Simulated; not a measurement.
V₃Os: from a trial structure to a relaxed crystal

Computed with DFT PBE, scalar-relativistic, plane waves, PAW. Cutoff 420 eV, Γ-centred k mesh, Gaussian smearing, no spin polarisation in the final step.

V₃Os was placed on the Cu3Au (L1_2) structure type (Pm-3m, No. 221), with Os in place of Au, V in place of Cu, at a guessed volume.

```
V Os
1.0
     3.74856    0.00000    0.00000
     0.00000    3.74856    0.00000
     0.00000    0.00000    3.74856
V Os
3 1
Direct
  0.00000 0.50000 0.50000
  0.50000 0.00000 0.50000
  0.50000 0.50000 0.00000
  0.00000 0.00000 0.00000
```

Cell and atoms relax at zero pressure; the relaxation can't lower the symmetry of the start. After a coarse first stage the cell is made exact in the group found at 0.06 Å.

Energies over the elements count from the elements' standard structures at the same level, with no empirical corrections.

Task: Which crystal results?

Result: It keeps Pm-3m (No. 221). The result has the Cu3Au (L1_2) structure. Conventional cell: a = 3.817 Å. V is coordinated by 4 Os at 2.70 Å and 8 V at 2.70 Å; Os has 12 V at 2.70 Å.

```xyz
4
Lattice="3.8171 0.0000 0.0000 0.0000 3.8171 0.0000 0.0000 0.0000 3.8171" Properties=species:S:1:pos:R:3 pbc="T T T"
V     0.0000    1.9086    1.9086
V     1.9086    0.0000    1.9086
V     1.9086    1.9086    0.0000
Os    0.0000    0.0000    0.0000
```

Task: What are its volume, energy, density and gap?

Result: The volume per atom is 13.90 Å³. The density is 10.24 g/cm³ and the energy over the elements is 0.04 eV/atom. The gap on the 12×12×12 mesh is 0 eV (a metal).

The final run used a 12×12×12 mesh on its 4-atom cell and 0.10 eV smearing. For metals, differences of a few meV/atom aren't resolved. Spin–orbit coupling is left out. A structure relaxed within its symmetry needn't be a true minimum. The steps took about 60 core-seconds in all.

Cost: 3 runs of about 1 core-minutes in all, on Arm Neoverse V1 (shared hosts).